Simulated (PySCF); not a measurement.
H4Si, charge -1, doublet, at the geometry of the source list (a state made from the parent by changing its charge; the spin is typed, not shown lowest) (in this run its highest filled SCF level lies above zero, so its values depend strongly on the basis, on diffuse functions most of all). Base run: PBE/def2-TZVP (PySCF).

PySCF was given this input:
```python
from pyscf import gto, scf, dft, solvent

mol = gto.M(
    atom='''
Si   -0.002400   -0.000800   -0.001800
H    -0.170200    1.208500   -0.801800
H    -0.744500    0.140200    1.248800
H     1.414900   -0.188800    0.297500
H    -0.497800   -1.159000   -0.742700
''',
    basis='def2-tzvp',
    charge=-1,
    spin=1,
    verbose=3,
)

mf = dft.UKS(mol)
mf.xc = 'pbe'
mf.kernel()
```

Variants of this job, named by their change:

| change | ΔE vs base (kJ/mol) |
|---|---|
| base | 0.00 |
| model = IEF-PCM; solvent = water | -248.2 |
| model = IEF-PCM; solvent = chloroform | -194.3 |
| model = ddCOSMO; solvent = n-hexane | -109.9 |
| model = C-PCM; solvent = n-hexane | -116.0 |
| model = IEF-PCM; solvent = n-hexane; lebedev_order = 41 | -114.7 |
| model = IEF-PCM; solvent = n-hexane; vdw_scale = 1.0 | -108.8 |
| model = IEF-PCM; solvent = n-hexane; lebedev_order = 11 | -112.6 |
| model = IEF-PCM; solvent = methanol | -243.3 |
| model = IEF-PCM; solvent = n-hexane; vdw_scale = 1.1 | -113.9 |
| model = COSMO; solvent = n-hexane | -91.6 |
| model = IEF-PCM; solvent = n-hexane; vdw_scale = 1.4 | -108.6 |

The base is the gas phase, so ΔE is the electrostatic part of solvation at a fixed geometry, without cavity and dispersion terms.

Open shells are given as the SCF converged; they aren't shown to be the lowest states, and a large step between rows can be another state.

The gas-phase anion may not be bound at this level, which the solvent then changes.
